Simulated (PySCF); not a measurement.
# One shape, several levels: doublet [C2H4F2]−

Wanted: a comparison of 4 runs (U-revPBE/def2-SVPD, UBLYP/def2-SVPD, UPBE/def2-SVPD, USVWN5/def2-SVPD) of doublet [C2H4F2]−. Input form: a Python script.

The results are computed with PySCF 2.14.0.

1 further run of the same task is left out (set aside as unsound or not needed).

## (1) The molecule

[C2H4F2]− has 8 atoms, charge -1, and is taken as a doublet. As SMILES of the parent species, `FCCF`. The shape is that of a PBE0-D4/def2-TZVP optimisation. This is one conformer, not always the lowest. That shape belongs to the parent species and isn't relaxed for this state.

Bond lengths: F1–C2 1.378 Å, C2–C3 1.498 Å, C3–F4 1.378 Å, C2–H5 1.094 Å, C2–H6 1.095 Å, C3–H7 1.095 Å, C3–H8 1.094 Å. Some angles: F1–C2–C3 110.9°, C2–C3–F4 110.9°, F1–C2–H5 108.2°, F1–C2–H6 108.3°, C3–C2–H5 110.5°, C3–C2–H6 109.4°, C2–C3–H7 109.4°, C2–C3–H8 110.5°, F4–C3–H7 108.3°, F4–C3–H8 108.2°.

## (2) A single-point energy at U-revPBE/def2-SVPD (run 1)

geometry.xyz reads:

```xyz
8
C2H4F2
F     -1.312370     0.775570     0.874010
C     -0.115750     0.716060     0.193200
C      0.217900    -0.696080    -0.177380
F     -0.618130    -1.153280    -1.172850
H     -0.201180     1.337840    -0.702830
H      0.670250     1.117960     0.841860
H      1.248900    -0.742470    -0.544780
H      0.110390    -1.355610     0.688780
```

calc.py reads:

```python
from pyscf import gto, dft

molecule = gto.M(
    atom='geometry.xyz',
    basis='def2-svpd',
    charge=-1,
    spin=1,
    verbose=3,
    max_memory=1860,
)

mf = dft.UKS(molecule)
mf.xc = 'revpbe'
mf.conv_tol = 1e-10
mf.grids.level = 5
mf.kernel()
if not mf.converged:
    mf = mf.newton().run(mf.mo_coeff, mf.mo_occ)

energy = mf.e_tot
print(f'total energy: {energy:.8f} hartree')
```

On the command line:

```console
OMP_NUM_THREADS=1 python calc.py
```

Standard output:

```text
converged SCF energy = -277.945855686486  <S^2> = 0.75021386  2S+1 = 2.0002138
total energy: -277.94585569 hartree
```

It took 15 s on 1 thread of AMD EPYC 9R45 (Zen 5), shared host; peak memory 0.67 GiB.

## (3) A single-point energy at UBLYP/def2-SVPD (run 2)

job.py reads:

```python
from pyscf import gto, dft

mol = gto.M(
    atom='''
F     -2.480020     1.465615     1.651640
C     -0.218736     1.353157     0.365095
C      0.411771    -1.315401    -0.335200
F     -1.168096    -2.179383    -2.216365
H     -0.380175     2.528151    -1.328156
H      1.266589     2.112638     1.590885
H      2.360079    -1.403065    -1.029485
H      0.208607    -2.561732     1.301606
''',
    unit='bohr',
    spin=1,
    verbose=3,
    basis='def2-svpd',
    max_memory=1860,
    charge=-1,
)

calc0 = dft.UKS(mol)
calc0.xc = 'blyp'
calc0.conv_tol = 1e-10
calc0.grids.level = 5
calc0.kernel()
if not calc0.converged:
    calc0 = calc0.newton().run(calc0.mo_coeff, calc0.mo_occ)

e_tot = calc0.e_tot
print(f'total energy: {e_tot:.8f} hartree')
```

On the command line:

```console
OMP_NUM_THREADS=1 python job.py
```

Standard output:

```text
WARN: HOMO -0.0159308406437693 >= LUMO -0.0159308406437701

converged SCF energy = -277.976214267552  <S^2> = 0.75020621  2S+1 = 2.0002062
total energy: -277.97621427 hartree
```

Wall time 14 s (1 thread of AMD EPYC 9R45 (Zen 5), shared host); peak memory 0.67 GiB.

## (4) The energy at UPBE/def2-SVPD (run 3)

run.py reads:

```python
from pyscf import gto, dft

mol = gto.M(
    atom='''
F       -1.312370       0.775570       0.874010
C       -0.115750       0.716060       0.193200
C        0.217900      -0.696080      -0.177380
F       -0.618130      -1.153280      -1.172850
H       -0.201180       1.337840      -0.702830
H        0.670250       1.117960       0.841860
H        1.248900      -0.742470      -0.544780
H        0.110390      -1.355610       0.688780
''',
    verbose=3,
    spin=1,
    basis='def2-svpd',
    charge=-1,
    max_memory=1860,
)

mf = dft.UKS(mol, xc='pbe')
mf.conv_tol = 1e-10
mf.grids.level = 5
mf.kernel()
if not mf.converged:
    mf = mf.newton().run(mf.mo_coeff, mf.mo_occ)

e_final = mf.e_tot
print('E(%s) = %.9f' % ('PBE', e_final))
```

On the command line:

```console
OMP_NUM_THREADS=1 python run.py
```

Standard output:

```text
converged SCF energy = -277.742946682566  <S^2> = 0.75026817  2S+1 = 2.0002681
E(PBE) = -277.742946683
```

Run time: 15 s. Hardware: 1 thread of AMD EPYC 9R45 (Zen 5), shared host; peak memory 0.67 GiB.

## (5) A single-point energy at USVWN5/def2-SVPD (run 4)

calc.py reads:

```python
from pyscf import gto, dft

mol = gto.M(
    atom=[
    ('F', (-1.312370, 0.775570, 0.874010)),
    ('C', (-0.115750, 0.716060, 0.193200)),
    ('C', (0.217900, -0.696080, -0.177380)),
    ('F', (-0.618130, -1.153280, -1.172850)),
    ('H', (-0.201180, 1.337840, -0.702830)),
    ('H', (0.670250, 1.117960, 0.841860)),
    ('H', (1.248900, -0.742470, -0.544780)),
    ('H', (0.110390, -1.355610, 0.688780)),
],
    max_memory=1860,
    spin=1,
    basis='def2-svpd',
    verbose=3,
    charge=-1,
)

mf = dft.UKS(mol)
mf.xc = 'svwn'
mf.conv_tol = 1e-10
mf.grids.level = 5
mf.kernel()
if not mf.converged:
    mf = mf.newton().run(mf.mo_coeff, mf.mo_occ)

energy = mf.e_tot
print('E = %.10f Eh' % energy)
```

On the command line:

```console
OMP_NUM_THREADS=1 python calc.py
```

Standard output:

```text
converged SCF energy = -276.041962780582  <S^2> = 0.75027679  2S+1 = 2.0002768
E = -276.0419627806 Eh
```

Run time: 8.7 s. Hardware: 1 thread of AMD EPYC 9R45 (Zen 5), shared host; peak memory 0.45 GiB.

## (6) All runs side by side

| run | level | energy (Eh) | HOMO energy (eV) | LUMO energy (eV) | ⟨S²⟩ | wall time |
| --- | --- | --- | --- | --- | --- | --- |
| 1 | U-revPBE/def2-SVPD | -277.945856 | 3.46 | 3.92 | 0.750 | 15 s |
| 2 | UBLYP/def2-SVPD | -277.976214 | 3.57 | 4.03 | 0.750 | 14 s |
| 3 | UPBE/def2-SVPD | -277.742947 | 3.42 | 3.97 | 0.750 | 15 s |
| 4 | USVWN5/def2-SVPD | -276.041963 | 3.35 | 3.83 | 0.750 | 8.7 s |

## (7) Results

| quantity | value |
| --- | --- |
| run 4: total energy | -276.04196 Eh |
| run 4: HOMO energy (highest over α and β) | 3.35 eV |
| run 4: LUMO energy (lowest over α and β) | 3.83 eV |
| run 4: ⟨S²⟩ | 0.750 |

In words: Totals of different functionals can't be ranked against each other. In runs 1, 2, 3, 4 the HOMO lies above zero, so the outermost electron may be held by the basis alone. All runs together took 53 s, the longest 15 s.
